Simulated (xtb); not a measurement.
C2H5O, charge +1, singlet, at a GFN2-xTB geometry of the parent state (a state made from the parent by changing its charge); GFN2-xTB run with xtb 6.7.1.

xtb was given this input:
```
$ xtb mol.xyz --gfn 2 --chrg 1 --uhf 0 --json

# file mol.xyz
8

C      1.14079889    -0.41047783    -0.00910137
C     -0.15104036     0.49608328    -0.00011144
O     -1.28599144    -0.12785782     0.01201976
H      0.01912236     1.20779716     0.90182864
H      0.00273178     1.20239996    -0.90920924
H      2.05088849     0.19671438    -0.01914757
H      1.14631297    -1.04620846     0.87611273
H      1.13032475    -1.05147317    -0.89046572
```

Problem. What does xtb print? Leave out banner, timings and long lists.

Solution. 
```
   ID    Z sym.   atoms
    1    6 C      1, 2
    2    8 O      3
    3    1 H      4-8

           -------------------------------------------------
          |                Calculation Setup                |
           -------------------------------------------------

           -------------------------------------------------
          |                 G F N 2 - x T B                 |
           -------------------------------------------------

          ...................................................
          :                      SETUP                      :
          :.................................................:
          :  # basis functions                  17          :
          :  # atomic orbitals                  17          :
          :  # shells                           11          :
          :  # electrons                        18          :
          :  max. iterations                   250          :
          :  Hamiltonian                  GFN2-xTB          :
          :  restarted?                      false          :
          :  GBSA solvation                  false          :
          :  PC potential                    false          :
          :  electronic temp.          300.0000000     K    :
          :  accuracy                    1.0000000          :
          :  -> integral cutoff          0.2500000E+02      :
          :  -> integral neglect         0.1000000E-07      :
          :  -> SCF convergence          0.1000000E-05 Eh   :
          :  -> wf. convergence          0.1000000E-03 e    :
          :  Broyden damping             0.4000000          :
          :  net charge                          1          :
          :  unpaired electrons                  0          :
          ...................................................

 iter      E             dE          RMSdq      gap      omega  full diag
   1    -10.3232624 -0.103233E+02  0.377E+00    0.52       0.0  T
   2    -10.3323537 -0.909126E-02  0.248E+00    0.24       1.0  T
   3    -10.3382573 -0.590362E-02  0.199E+00    0.29       1.0  T
   4    -10.3507758 -0.125185E-01  0.828E-01    0.25       1.0  T
   5    -10.3536072 -0.283141E-02  0.285E-01    0.21       1.0  T
   6    -10.3538716 -0.264360E-03  0.115E-01    0.23       1.0  T
   7    -10.3539491 -0.774560E-04  0.406E-02    0.23       1.0  T
   8    -10.3539491 -0.666308E-07  0.210E-02    0.23       1.7  T
   9    -10.3539520 -0.283959E-05  0.206E-03    0.23      17.2  T
[...]
         :: total energy             -10.256134439116 Eh    ::
[...]
     2   6 C        3.639     0.105    19.197     6.302
     3   8 O        0.855    -0.096    16.460     5.439
     4   1 H        0.908     0.316     0.664     1.275
     5   1 H        0.908     0.316     0.664     1.275
     6   1 H        0.924     0.127     1.556     1.951
     7   1 H        0.925     0.198     1.108     1.646
     8   1 H        0.925     0.198     1.108     1.646

 Mol. C6AA /au·bohr⁶  :        333.165447
 Mol. C8AA /au·bohr⁸  :       7252.204650
 Mol. α(0) /au        :         26.489999

Wiberg/Mayer (AO) data.
largest (>0.10) Wiberg bond orders for each atom

 ---------------------------------------------------------------------------
     #   Z sym  total        # sym  WBO       # sym  WBO       # sym  WBO
 ---------------------------------------------------------------------------
     1   6 C    3.956 --     2 C    1.035     6 H    0.975     7 H    0.844
                             8 H    0.844     3 O    0.193
     2   6 C    3.931 --     3 O    1.546     1 C    1.035     5 H    0.658
                             4 H    0.658
     3   8 O    2.100 --     2 C    1.546     1 C    0.193     5 H    0.107
                             4 H    0.107
     4   1 H    0.891 --     2 C    0.658     3 O    0.107
     5   1 H    0.891 --     2 C    0.658     3 O    0.107
     6   1 H    0.983 --     1 C    0.975
     7   1 H    0.958 --     1 C    0.844
     8   1 H    0.958 --     1 C    0.844
 ---------------------------------------------------------------------------

Topologies differ in total number of bonds
Writing topology from bond orders to xtbtopo.mol

molecular dipole:
                 x           y           z       tot (Debye)
 q only:        1.209       0.949      -0.014
   full:        1.292       1.109      -0.015       4.329
molecular quadrupole (traceless):
                xx          xy          yy          xz          yz          zz
 q only:       -1.473      -1.930       2.150       0.013       0.009      -0.677
  q+dip:       -3.308      -1.971       2.551       0.043       0.012       0.757
   full:       -3.241      -2.083       2.165       0.045       0.016       1.075

           -------------------------------------------------
          | TOTAL ENERGY              -10.256134439116 Eh   |
          | GRADIENT NORM               0.098301096295 Eh/α |
          | HOMO-LUMO GAP               0.225343982119 eV   |
           -------------------------------------------------

normal termination of xtb
```
